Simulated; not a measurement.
We consider rock-salt SrS, described by PBE-D3(BJ) (PAW).

Settings: plane-wave cutoff 520 eV, 10×10×10 k mesh, Fermi–Dirac smearing 0.01 eV, scalar-relativistic PAW data made under PBE.

Cell (relaxed at this level):

```
CELL_PARAMETERS angstrom
      0.00000     2.99188     2.99188
      2.99188     0.00000     2.99188
      2.99188     2.99188     0.00000
ATOMIC_POSITIONS crystal
  Sr 0.00000 0.00000 0.00000
  S  0.50000 0.50000 0.50000
```

Q: Estimate the smallest direct gap on the k points sampled, bulk modulus, pressure derivative B′ of the bulk modulus, band gap and direct gap at Γ that the calculation returns.

A: 
- smallest direct gap on the k points sampled: 2.91 eV
- bulk modulus: 52.5 GPa
- pressure derivative B′ of the bulk modulus: 4.3
- band gap: 2.44 eV
- direct gap at Γ: 3.78 eV

Spin–orbit coupling is not included.

Computed values are for the static lattice.
